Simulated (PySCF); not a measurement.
Isomers of C5H6. Computed with PySCF, PBE0-D3(BJ)/def2-SVP geometry optimisation, gas phase. Energies are electronic, without zero-point or thermal terms, for one conformer each. No frequencies were run at this level. Point groups hold within 0.08 Å.

Question: Rank from lowest to highest electronic energy at this level (kJ/mol).
A. `C=C1C=C1C`
B. `[CH2:1]=[CH:2][CH:3]1[CH:4]=[CH:5]1` with C1–C2–C3–C4 -150°

Answer: A (0.0), B (28.1).

```json
{"SMILES": "C=C1C=C1C", "E (Eh)": "-193.65974", "E rel (kJ/mol)": "0.0", "dipole (D)": "2.53", "point group": "Cs", "A, B, C (MHz)": "12050, 3841, 2966"}
{"SMILES": "C=CC1C=C1", "E (Eh)": "-193.64902", "E rel (kJ/mol)": "28.1", "dipole (D)": "0.93", "point group": "Cs", "A, B, C (MHz)": "19550, 3120, 3035"}
```

Question: How do the relative energies change in single points at PBE0/pcSseg-1 (no added dispersion term) on the same geometries?

Answer: 
| SMILES | PBE0-D3(BJ)/def2-SVP (kJ/mol) | PBE0/pcSseg-1 (kJ/mol) | shift |
| --- | --- | --- | --- |
| C=C1C=C1C | 0.0 | 0.0 | 0.0 |
| C=CC1C=C1 | 28.1 | 24.8 | -3.3 |

Each column counts from its own lowest isomer. The order is unchanged; the largest shift is 3.3 kJ/mol.

Wall time of the runs with 11 atoms in the input: PBE0/pcSseg-1 NMR shielding (2 runs), 5.5 to 8.1 s each; PBE0-D3(BJ)/def2-SVP geometry optimisation (2 runs), 7.1 to 14 s each. They ran on one thread (processor not recorded). This isn't a like-for-like benchmark.
